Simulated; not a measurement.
Related cells compared by their volume per atom.

Cell A: RuSi (CsCl type, Pm-3m), 2 atoms in the cell; this is a cell whose start was taken from, or built on, an entry of a structure database, and that this text hasn't matched to a measured one; spin state with PBE: run without spin, k-point mesh 12×12×12 on the run's own vectors.
```
RuSi
1.0
    2.93667     0.00000     0.00000
    0.00000     2.93667     0.00000
    0.00000     0.00000     2.93667
Si Ru
1 1
Direct
  0.50000   0.50000   0.50000
  0.00000   0.00000   0.00000
```

Cell B: RuSi (P2₁3), 8 atoms in the cell; spin state with PBE: run without spin, k-point mesh 8×8×8 on the run's own vectors.
```
RuSi
1.0
    4.73665     0.00000     0.00000
    0.00000     4.73665     0.00000
    0.00000     0.00000     4.73665
Si Ru
4 4
Direct
  0.16251   0.33749   0.66251
  0.33749   0.66251   0.16251
  0.66251   0.16251   0.33749
  0.83749   0.83749   0.83749
  0.87098   0.62902   0.37098
  0.62902   0.37098   0.87098
  0.37098   0.87098   0.62902
  0.12902   0.12902   0.12902
```

Plane-wave PAW calculations with the program, its PAW set soft_1. Each column's cells are at rest at that level. The structures are the rest points that the relaxations reached, not proven lowest. The meshes named are those of the closing points.

Values (Å³):

```
cell    PBE  r2SCAN (own geometry)
----  -----  ---------------------
A     12.66                  12.36
B     13.28                  13.03
```

With PBE the value of B exceeds that of A by 0.62 Å³. With r2SCAN (own geometry) the value of B exceeds that of A by 0.67 Å³.
